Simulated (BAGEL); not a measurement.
# Si2H4O (SMILES [SiH]O[SiH3]) at HF/6-31G(d) (density fitting with qzvpp-jkfit, spherical functions)

Aim: the vertical ionisation energy of Si2H4O at HF/6-31G* (density fitting with qzvpp-jkfit, spherical functions), from 2 runs. 

The calculation is run with BAGEL 1.2.2.

## 1. The molecule

The species is Si2H4O (7 atoms), meant as a singlet with charge 0. SMILES: `[SiH]O[SiH3]`. Geometry: relaxed at PBE0-D4/def2-TZVP. This is one conformer, not always the lowest.

Bond lengths: Si1–O2 1.645 Å, O2–Si3 1.652 Å, Si1–H4 1.549 Å, Si3–H5 1.486 Å, Si3–H6 1.483 Å, Si3–H7 1.483 Å. Angles: Si1–O2–Si3 142.3°, O2–Si1–H4 97.6°, O2–Si3–H5 109.8°, O2–Si3–H6 108.5°, O2–Si3–H7 108.5°, H5–Si3–H6 110.1°, H5–Si3–H7 110.1°, H6–Si3–H7 109.7°.

## 2. The energy at HF/6-31G(d) (density fitting with qzvpp-jkfit, spherical functions)

job.json reads:

```json
{ "bagel" : [

{
  "title" : "molecule",
  "basis" : "6-31gs.json",
  "df_basis" : "qzvpp-jkfit",
  "angstrom" : "true",
  "geometry" : [
    { "atom" : "Si", "xyz" : [   -1.691900,   -1.472900,   -0.230200 ] },
    { "atom" : "O", "xyz" : [   -0.369000,   -0.805400,    0.485100 ] },
    { "atom" : "Si", "xyz" : [    0.731600,    0.414800,    0.316400 ] },
    { "atom" : "H", "xyz" : [   -1.779300,   -0.509900,   -1.440500 ] },
    { "atom" : "H", "xyz" : [    0.446600,    1.182300,   -0.923400 ] },
    { "atom" : "H", "xyz" : [    0.635100,    1.303800,    1.499700 ] },
    { "atom" : "H", "xyz" : [    2.088200,   -0.180800,    0.247100 ] }
  ]
},
{
  "title" : "hf"
},
{
  "title" : "print",
  "file" : "orbitals.molden",
  "orbitals" : "true"
}

]}
```

The basis set 6-31G* is read from a file made from the Basis Set Exchange's data (not shown).

The run is started by

```sh
$ BAGEL_NUM_THREADS=1 BAGEL job.json > job.out
```

Output:

```text
* using 1 threads per process

  ===============================================================
  ===============================================================

  *** Geometry ***

  { "atom" : "Si", "xyz" : [     -3.197228,     -2.783378,     -0.435015 ] },
  { "atom" : "O", "xyz" : [     -0.697309,     -1.521985,      0.916706 ] },
  { "atom" : "Si", "xyz" : [      1.382524,      0.783858,      0.597909 ] },
  { "atom" : "H", "xyz" : [     -3.362390,     -0.963571,     -2.722150 ] },
  { "atom" : "H", "xyz" : [      0.843952,      2.234223,     -1.744973 ] },
  { "atom" : "H", "xyz" : [      1.200165,      2.463825,      2.834022 ] },
  { "atom" : "H", "xyz" : [      3.946126,     -0.341662,      0.466951 ] },

  Number of auxiliary basis functions:      405

  Since a DF basis is specified, we compute 2- and 3-index integrals:
    o Being stored without compression. Storage requirement is 0.011 GB

  Number of basis functions:       58
  Number of electrons      :       40

    * METHOD: MOLECULE                             0.15

  *** RHF ***

  === Nuclear Repulsion ===
   140.8530916924

      * DIIS with orbital gradients will be used.

  === RHF iteration (6-31gs.json) ===
      0       -654.86539232          0.02493576           0.04
      1       -654.95051266          0.02011725           0.03
      2       -655.04114952          0.00150817           0.03
      3       -655.04254473          0.00022665           0.03
      4       -655.04258847          0.00006504           0.03
      5       -655.04259246          0.00001792           0.03
      6       -655.04259276          0.00000518           0.03
      7       -655.04259278          0.00000115           0.03
      8       -655.04259278          0.00000029           0.03
      9       -655.04259278          0.00000013           0.03
     10       -655.04259278          0.00000003           0.03
     11       -655.04259278          0.00000000           0.03
    * SCF iteration converged.

    * Permanent dipole moment:
           (   -0.183250,    -0.332885,     0.178019) a.u.

    * METHOD: HF                                   0.50

    * METHOD: PRINT                                0.01

  ===============================================================
```

It took 0.83 s on 1 thread of Arm Neoverse V1, shared host; peak memory 0.083 GiB.

## 3. The doublet cation at the same level

job.json reads:

```json
{ "bagel": [

{
  "title": "molecule",
  "basis": "6-31gs.json",
  "df_basis": "qzvpp-jkfit",
  "angstrom": true,
  "geometry": [
    { "atom": "Si", "xyz": [   -1.691900,   -1.472900,   -0.230200 ] },
    { "atom": "O", "xyz": [   -0.369000,   -0.805400,    0.485100 ] },
    { "atom": "Si", "xyz": [    0.731600,    0.414800,    0.316400 ] },
    { "atom": "H", "xyz": [   -1.779300,   -0.509900,   -1.440500 ] },
    { "atom": "H", "xyz": [    0.446600,    1.182300,   -0.923400 ] },
    { "atom": "H", "xyz": [    0.635100,    1.303800,    1.499700 ] },
    { "atom": "H", "xyz": [    2.088200,   -0.180800,    0.247100 ] }
  ]
},
{
  "title": "uhf",
  "charge": 1,
  "nopen": 1
},
{
  "title": "print",
  "file": "orbitals.molden",
  "orbitals": true
}

]}
```

The basis set 6-31G* is read from a file made from the Basis Set Exchange's data (not shown).

The run is started by

```sh
$ BAGEL_NUM_THREADS=1 BAGEL job.json > job.out
```

Output:

```text
* using 1 threads per process

  ===============================================================
  ===============================================================

  *** Geometry ***

  { "atom" : "Si", "xyz" : [     -3.197228,     -2.783378,     -0.435015 ] },
  { "atom" : "O", "xyz" : [     -0.697309,     -1.521985,      0.916706 ] },
  { "atom" : "Si", "xyz" : [      1.382524,      0.783858,      0.597909 ] },
  { "atom" : "H", "xyz" : [     -3.362390,     -0.963571,     -2.722150 ] },
  { "atom" : "H", "xyz" : [      0.843952,      2.234223,     -1.744973 ] },
  { "atom" : "H", "xyz" : [      1.200165,      2.463825,      2.834022 ] },
  { "atom" : "H", "xyz" : [      3.946126,     -0.341662,      0.466951 ] },

  Number of auxiliary basis functions:      405

  Since a DF basis is specified, we compute 2- and 3-index integrals:
    o Being stored without compression. Storage requirement is 0.011 GB

  Number of basis functions:       58
  Number of electrons      :       40

    * METHOD: MOLECULE                             0.15

  *** Open-shell HF ***

  === Nuclear Repulsion ===
   140.8530916924

      * DIIS with orbital gradients will be used.

  === UHF iteration (6-31gs.json) ===
      0       -654.54322079          0.04925370           0.07
      1       -654.64244330          0.04231630           0.07
      2       -654.68707160          0.03142212           0.07
      3       -654.74584473          0.00135159           0.07
      4       -654.74651774          0.00037694           0.07
      5       -654.74660298          0.00016823           0.07
      6       -654.74662266          0.00005992           0.07
      7       -654.74662560          0.00002250           0.07
      8       -654.74662642          0.00000821           0.07
      9       -654.74662661          0.00000442           0.07
     10       -654.74662667          0.00000263           0.07
     11       -654.74662669          0.00000145           0.07
     12       -654.74662669          0.00000039           0.07
     13       -654.74662669          0.00000012           0.07
     14       -654.74662669          0.00000004           0.07
     15       -654.74662669          0.00000002           0.07
     16       -654.74662669          0.00000001           0.07
     17       -654.74662669          0.00000001           0.07
    * SCF iteration converged.

    * S^2 (UHF) is 0.7736

    * Permanent dipole moment:
           (    2.091941,     1.344371,     0.799057) a.u.

    * METHOD: UHF                                  1.30

    * METHOD: PRINT                                0.01

  ===============================================================
```

Wall time 1.6 s (1 thread of Arm Neoverse V1, shared host); peak memory 0.083 GiB.

## 4. What came out

Level: HF/6-31G* (density fitting with qzvpp-jkfit, spherical functions).

| quantity | value |
| --- | --- |
| singlet Si2H4O: total energy | -655.04259 Eh |
| singlet Si2H4O: dipole moment | 1.07 D |
| singlet Si2H4O: HOMO energy | -8.96 eV |
| singlet Si2H4O: LUMO energy | 1.11 eV |
| singlet Si2H4O: HOMO–LUMO gap | 10.07 eV |
| doublet cation: total energy | -654.74663 Eh |
| doublet cation: ⟨S²⟩ | 0.774 |
| vertical ionisation energy (to the doublet cation) | 8.054 eV |

The vertical ionisation energy comes to 8.05 eV (777 kJ/mol). −ε(HOMO) before ionisation, 8.96 eV, is 0.91 eV above this ionisation energy.
